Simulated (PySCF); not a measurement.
An unknown is described by computed data only.

Formula: C3H5N3.

| Quantity | Value |
| --- | --- |
| Rotational structure | rotational constants A, B, C: 9.721, 3.819, 2.790 GHz [GFN2-xTB] |
| 1H NMR | chemical shifts (computed TMS as zero) by class: 7.89 (1 H), 7.87 (1 H), 4.06 (3 H) ppm [GIAO PBE0/pcSseg-1] |
| Couplings | largest of the computed one-bond spin–spin couplings (means over like bonds): 13C–1H +216.8, 13C–1H +213.8, 13C–1H +144.4 (×3), 15N–13C -16.7, 15N–15N -12.4, 15N–13C -11.2, 15N–13C +4.5, 15N–13C +1.0 Hz [B3LYP/pcJ-1, spin–dipole term left out for some pairs] |
| 13C NMR | chemical shifts (computed TMS as zero) by class: 155.5 (1 C), 147.4 (1 C), 36.4 (1 C) ppm [GIAO PBE0/pcSseg-1] |
| NMR, other nuclei | isotropic shieldings of nuclei other than C and H, by class: -71 (1 N), -29 (1 N), 36 (1 N) ppm [GIAO PBE0/pcSseg-1] |
| Dipole | 3.42 D [PBE0/pcSseg-1] |

Gas-phase values; electronic properties from PySCF, density fitting. Levels stand in brackets. Isolated species at its GFN2-xTB geometry, gas phase. NMR values are class means; diastereotopic atoms form classes of their own.

Task: Propose a structure and show how it fits.

Result: Numbering: `[CH3:1][n:2]1[cH:3][n:4][cH:5][n:6]1`. Its formula, C3H5N3, gives 3 degrees of unsaturation: 1 ring and 2 π bonds in the structure found (Kekulé form). 3 carbons fall into 3 classes; from least to most shielded: aromatic CH next to a ring nitrogen [C5] (155.5 ppm), aromatic CH next to a ring nitrogen [C3] (147.4 ppm), N-methyl carbon [C1] (36.4 ppm). Hydrogen classes from least to most shielded: 1 H on an aromatic CH next to a ring nitrogen, C5 (7.89 ppm), 1 H on an aromatic CH next to a ring nitrogen, C3 (7.87 ppm), 3 H on an N-methyl carbon, C1 (4.06 ppm). The other shieldings belong to: -71 ppm, pyridine-type nitrogen [N6]; -29 ppm, pyridine-type nitrogen [N4]; 36 ppm, pyrrole-type nitrogen [N2]. The couplings run between: +216.8 Hz, aromatic CH next to a ring nitrogen [C5] and its hydrogen; +213.8 Hz, aromatic CH next to a ring nitrogen [C3] and its hydrogen; +144.4 Hz, N-methyl carbon [C1] and its hydrogen (with 2 like pairs); -16.7 Hz, pyrrole-type nitrogen [N2] and N-methyl carbon [C1]; -12.4 Hz, pyrrole-type nitrogen [N2] and pyridine-type nitrogen [N6]; -11.2 Hz, pyrrole-type nitrogen [N2] and aromatic CH next to a ring nitrogen [C3]; +4.5 Hz, pyridine-type nitrogen [N4] and aromatic CH next to a ring nitrogen [C5]; +1.0 Hz, pyridine-type nitrogen [N6] and aromatic CH next to a ring nitrogen [C5]. By its constants the optimised geometry is an asymmetric top. Structure: `Cn1cncn1`. Computed isomers that give other values at the same levels: `Cn1nccn1` (13C chemical shifts (computed TMS as zero) by class: 138.4 (2 C), 41.6 (1 C) ppm); `Cn1cnnc1` (13C chemical shifts (computed TMS as zero) by class: 146.2 (2 C), 31.0 (1 C) ppm); `Cc1cnn[nH]1` (13C chemical shifts (computed TMS as zero) by class: 137.9 (1 C), 135.1 (1 C), 10.1 (1 C) ppm). The assignments are read from this structure; whether some other isomer fits the data as well wasn't checked.

Wall time of the runs with 11 atoms in the input: PBE0/pcSseg-1 NMR shielding (4 runs), 9.7 to 16 s each; B3LYP/pcJ-1 indirect spin-spin coupling, 19 s. They ran on one thread of AMD EPYC 9R14 or Arm Neoverse V1 (where recorded). The times give a sense of scale, and aren't a controlled comparison. Some hosts were shared with other jobs, which can slow a run.
